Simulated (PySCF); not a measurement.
[Cr(CO)4]+, C₄CrO₄ (charge +1 and sextet state).
Structure used (PBE0-D3(BJ)/def2-SVP), in Å, numbered top down from 1:
```xyz
9
C4CrO4 angstrom
O      1.7103    2.6223   -1.0241
C      1.1310    1.7247   -0.6797
Cr     0.0083    0.0021   -0.0042
C     -1.4219    0.6402    1.4851
O     -2.1655    0.9772    2.2554
C      1.3527   -1.4676    0.8388
O      2.0507   -2.2332    1.2705
C     -1.0454   -0.8931   -1.6656
O     -1.5931   -1.3608   -2.5265
```

Computed with PBE0-D3(BJ)/def2-SVP geometry optimisation, gas phase (PySCF).

(1) Which atoms are bound to Cr3, and at what distances?

(2) List the angles at Cr3.

(3) What is the shape at Cr3?

(4) What are the other bond lengths?

(5) Give some angles away from the centre.

Answers

(1) 4 atoms: C4 2.161 Å, C8 2.161 Å, C6 2.163 Å, C2 2.164 Å. The nearest atom not counted as bound is O5, at 3.28 Å (others tie with it).

(2) 
```tsv
angle	degrees	distance of the outer atoms (Å)
C4–Cr3–C6	110.1	3.54
C2–Cr3–C8	110.0	3.54
C2–Cr3–C6	109.9	3.54
C4–Cr3–C8	109.2	3.52
C2–Cr3–C4	108.9	3.52
C6–Cr3–C8	108.7	3.51
```

(3) Tetrahedral: angles from 108.7° to 110.1°; τ4 = (360° − α − β)/141° = 0.99 with α and β the two widest (0 for a square, 1 for a tetrahedron).

(4) O1≡C2 and 3 like bonds 1.122 Å.

(5) O1–C2–Cr3 179.6°.

Charge +1, sextet. ⟨S²⟩ = 8.763 (exact for a sextet: 8.75). Not checked by PBE0-D3(BJ)/def2-SVP frequencies.

For an open-shell metal species like this, the optimisation's SCF solution wasn't tested for stability and no frequencies at its level were run, so a lower state or another shape may exist.

Cost: the PBE0-D3(BJ)/def2-SVP geometry optimisation behind this (9 atoms in its input) took 88 s of wall time on one thread (processor not recorded).
